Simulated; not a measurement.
Job for the program: R-PBE/def2-TZVPPD on NH3 (SMILES N). Files ending in .json are basis or fitting sets from the Basis Set Exchange.

Input:
```yaml
crystal:
  periodic: [false, false, false]
  atoms:
    - {symbol: N, position_ang: [-0.66815079, 0.66360924, 3.44828696]}
    - {symbol: H, position_ang: [-1.64523583, 0.83346544, 3.65900531]}
    - {symbol: H, position_ang: [-0.39788891, -0.19490788, 3.91491591]}
    - {symbol: H, position_ang: [-0.12908555, 1.41890923, 3.85653132]}
basis:
  gaussian:
    orbitals: def2-TZVPPD.json
hamiltonian:
  xc: {name: PBE}
scf: {lower_state_search: off}
```

The log:

```
WARN dft: RAYON_NUM_THREADS=1 ignored (pool sized by the plan → 1); use --threads N
Functional definition: PBE
these checks for a lower state are left out or cut short: stability, starts, cluster_reference, orbital_swaps, neighbouring_geometries, increment
integrals: 0.01 GiB planned
356 factors; their error is unknown
mean field: 0.15 GiB planned
mean field evaluation 1: about -1529.6032 eV, gradient 6.7e1 eV
mean field evaluation 2: about -1502.4467 eV, gradient 1.1e2 eV
mean field evaluation 4: about -1537.7854 eV, gradient 1.9e0 eV
mean field evaluation 8: about -1537.7862 eV, gradient 2.6e-2 eV
mean field -1537.78624793 eV, -56.5126022626 hartree, gradient 5.3e-7 eV, S^2 0.000000; 0 other end points of the search recorded, 0 dependent functions left out
reference -1537.78627505 eV, -56.5126032590 hartree; 5, 5 occupied and 83, 83 virtual orbitals, 356 factors
Total energy: -1537.78627505 eV, -56.5126032590 hartree
Checks for a lower state left out: stability, starts, cluster_reference, orbital_swaps, neighbouring_geometries, increment
```

Self-consistency was reached.

Cost: about 0.5 core-seconds (a rough figure).
